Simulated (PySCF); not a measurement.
# CPO− (SMILES [O-]C#P): r2SCAN/ANO-RCC-VDZ (sfX2C)

What is the vertical ionisation energy of CPO− at r2SCAN/ANO-RCC-VDZ (sfX2C)? The job is set up through a Python script.

The results are computed with PySCF 2.14.0.

## (1) The molecule

The species is CPO− (3 atoms), meant as a singlet with charge -1. As SMILES, `[O-]C#P`. Geometry: relaxed at GFN2-xTB.

Bond lengths: O1–C2 1.191 Å, C2–P3 1.580 Å. Angles: O1–C2–P3 179.9°.

## (2) The energy at r2SCAN/ANO-RCC-VDZ (sfX2C)

Contents of job.py:

```python
from pyscf import gto, dft

mol = gto.M(
    atom='''
O      1.468771     1.753023     1.000213
C      0.144583     0.171209     0.098568
P     -1.613354    -1.924214    -1.098781
''',
    max_memory=1860,
    charge=-1,
    basis='ano-rcc-vdz',
    verbose=3,
    unit='bohr',
)

myscf = dft.RKS(mol, xc='r2scan')
myscf = myscf.x2c()
myscf.conv_tol = 1e-10
myscf.grids.level = 4
myscf.kernel()
if not myscf.converged:
    myscf = myscf.newton().run(myscf.mo_coeff, myscf.mo_occ)

e_final = myscf.e_tot
print('E(%s) = %.9f' % ('R2SCAN', e_final))
```

The run is started by

```bash
$ OMP_NUM_THREADS=1 python job.py
```

The program printed:

```text
converged SCF energy = -455.515999957915
E(R2SCAN) = -455.515999958
```

Wall time 4.2 s (1 thread of Arm Neoverse V2, shared host); peak memory 0.23 GiB.

## (3) Doublet neutral CPO

Contents of geometry.xyz:

```xyz
3
COP
O      0.777240     0.927660     0.529290
C      0.076510     0.090600     0.052160
P     -0.853750    -1.018250    -0.581450
```

Contents of calc.py:

```python
from pyscf import gto, dft

mol = gto.M(
    atom='geometry.xyz',
    charge=0,
    verbose=3,
    basis='ano-rcc-vdz',
    spin=1,
    max_memory=1860,
)

myscf = dft.UKS(mol)
myscf.xc = 'r2scan'
myscf = myscf.x2c()
myscf.conv_tol = 1e-10
myscf.grids.level = 4
myscf.kernel()
if not myscf.converged:
    myscf = myscf.newton().run(myscf.mo_coeff, myscf.mo_occ)

etot = myscf.e_tot
print('Final energy', etot)
```

The run is started by

```bash
$ OMP_NUM_THREADS=1 python calc.py
```

The program printed:

```text
converged SCF energy = -455.41221121239  <S^2> = 0.75698754  2S+1 = 2.0069754
Final energy -455.4122112123896
```

It took 7.2 s on 1 thread of Arm Neoverse V2, shared host; peak memory 0.24 GiB.

## (4) Summary of results

At r2SCAN/ANO-RCC-VDZ (sfX2C):

```
                                                           quantity          value
                                         singlet CPO−: total energy  -455.51600 Eh
                                          singlet CPO−: HOMO energy        0.32 eV
                                          singlet CPO−: LUMO energy        5.48 eV
singlet CPO−: HOMO–LUMO gap (to an unbound level, set by the basis)        5.16 eV
                                  doublet neutral CPO: total energy  -455.41221 Eh
                                 doublet neutral CPO: dipole moment         0.85 D
            doublet neutral CPO: HOMO energy (highest over α and β)       -6.49 eV
             doublet neutral CPO: LUMO energy (lowest over α and β)       -5.92 eV
                                          doublet neutral CPO: ⟨S²⟩          0.757
                vertical detachment energy (to the doublet neutral)       2.824 eV
```

In words: Removing an electron at fixed nuclei costs 2.82 eV (272 kJ/mol). The negative HOMO energy of the first species, -0.32 eV, lies 3.15 eV below that difference. Mulliken charges (singlet CPO−) run from -0.43 on P3 to -0.14 on C2. The HOMO (singlet CPO−) lies at positive energy, 0.32 eV, as semi-local functionals often give for anions; only total energies tell whether the electron is bound. Mulliken charges (doublet neutral CPO) run from -0.18 on O1 to +0.26 on P3; they depend strongly on the basis.
